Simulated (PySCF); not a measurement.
Open-shell species derived from `N#CC1=CC1`. All by UKS B3LYP (pcH-1 on C H N) in PySCF, non-relativistic with spin–orbit coupling as a perturbation, on GFN2-xTB geometries; isolated species, one conformer each; SCF stability not tested. Couplings are magnitudes for isotopes of over 50 % abundance, averaged over nuclei equivalent by connectivity (but not across a short bond from an atom whose three angles sum to over 350°); populations are Mulliken's. A GFN2-xTB geometry isn't a minimum of the functional, and hyperfine couplings can be far from their values at a DFT geometry, by a factor of two or more for some ions and for spin on atoms past the first row.

```csv
species,change,⟨S²⟩,g1,g2,g3,largest spin population on,largest couplings
N#C[C+]1[CH]C1 (charge +1 and doublet state),electron removed,0.759,2.0022,2.0029,2.0060,carbon bonded to 2 C and H (0.39),"2 × 1H 285 MHz, 1 × 1H 29 MHz, 1 × 14N 5 MHz"
N#CC1=C[CH]1,H removed from sp3 C,0.762,2.0020,2.0022,2.0040,carbon bonded to 3 C (0.61),"2 × 1H 12 MHz, 1 × 14N 11 MHz"
```

Task: Predict the same entries for `N#C[C@@H]1[CH]C1` [radical] (H added to sp2 C).

Result: ⟨S²⟩: 0.753; g1: 2.0022; g2: 2.0027; g3: 2.0030; largest spin population on: carbon bonded to 2 C and H (0.99); largest couplings: 1 × 1H 99 MHz, 1 × 1H 70 MHz, 1 × 1H 48 MHz, 1 × 1H 16 MHz. The largest Mulliken spin population is on C4 (+0.99). The angles at C4 add up to 327.9°, so it is pyramidal. (Numbering: [N:1]#[C:2][C@@H:3]1[CH:4][CH2:5]1 (hydrogens: H6 on C3; H7 on C4; H8, H9 on C5).)

Task: How many first-order lines does each doublet give under fast tumbling, over what width, and where is its centre at 9.5 GHz?

Result: 
| species | lines | width (mT) | centre (mT) |
| --- | --- | --- | --- |
| N#C[C@@H]1[CH]C1 | 16 | 8.3 | 338.93 |
| N#C[C+]1[CH]C1 (charge +1 and doublet state) | 18 | 21.7 | 338.75 |
| N#CC1=C[CH]1 | 9 | 1.7 | 338.92 |

Splittings under 0.05 mT aren't counted.

The drawing needn't show where the spin sits: the atom drawn as the radical centre holds a spin population of 0.39 in N#C[C+]1[CH]C1 (charge +1 and doublet state) and 0.07 in N#CC1=C[CH]1.

Timing: 3 timed runs behind this (inputs of 7 to 9 atoms) took 14 to 20 s of wall time each, on one thread of Arm Neoverse V1 or Arm Neoverse V2. The hosts were shared with other jobs, which can slow a run.
